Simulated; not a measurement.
The first iterations of a band of CH7BO (10 atoms, charge 0, multiplicity 1).

Theory: RKS PBE-D4/def2-SVP.

- movable images: 5
- climbing image: yes
- spring: 5.0 eV/Å²
- optimiser: quadratic models (default)
- start path: through a guess of the saddle point
- force threshold: 0.03 eV/Å
- iteration limit: 60
- end points: relaxed

Initial state:

```xyz
10
Properties=species:S:1:pos:R:3
B 0.104 -0.126 0.030
H 0.229 0.684 0.944
H 1.128 -0.360 -0.602
H -0.904 0.030 -0.662
O -0.171 -1.536 0.855
C -0.506 -2.677 0.042
H 0.362 -2.845 -0.619
H -0.664 -3.558 0.694
H -1.401 -2.470 -0.579
H -0.894 -1.351 1.487
```

Final state:

```xyz
10
Properties=species:S:1:pos:R:3
B -0.072 -0.346 -1.035
H 0.082 -0.825 3.221
H 0.472 0.731 -0.881
H -0.672 -0.655 -2.056
O 0.011 -1.214 -0.004
C -0.569 -2.513 -0.033
H 0.236 -3.272 0.052
H -1.243 -2.624 0.840
H -1.140 -2.685 -0.971
H 0.179 -0.804 2.457
```

| iteration | highest image above the first end (eV) | largest band force component (eV/Å) |
| --- | --- | --- |
| 1 | 3.066 | 11.580 |
| 2 | 1.703 | 5.030 |
| 3 | 1.258 | 1.818 |
| 4 | 0.710 | 2.794 |
| 5 | 0.335 | 1.516 |
| 6 | 0.164 | 0.837 |

Does the band converge within its limit, and where does its top end?

It converged. It ended after 20 iterations with the highest image 0.795 eV above the first end. The profile has 2 maxima (images 1, 3) with wells between them (image 2): this band takes more than one step, which may be the mechanism or a detour left from its start path. Neighbouring images differ by up to 1.3 eV, so the band resolves the path poorly. A vibrational analysis at the climbing image gives one clearly imaginary mode, 1135i cm⁻¹: a first-order saddle point. The orbitals stay closed-shell, which can raise the energy where a bond breaks towards radicals; this wasn't checked here.

The run took 3.1 min on 1 thread of Arm Neoverse V1 (shared host), peak memory 0.13 GiB.
